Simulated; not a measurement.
We consider rock-salt LiBr, described by r²SCAN0 (plane waves, PAW).

Run with plane-wave cutoff 600 eV, 8×8×8 k mesh, finite displacements, scalar-relativistic PAW data made under PBE.

Computed at the level's own relaxed cell.

Harmonic phonon frequencies (cm⁻¹; i marks an imaginary mode; at Γ without the LO shift):

| q point | frequencies |
|---|---|
| Γ | 0 0 0 161 161 161 |
| X | 83 83 121 172 172 193 |
| L | 69 69 129 186 186 363 |

No imaginary mode appears at these points.
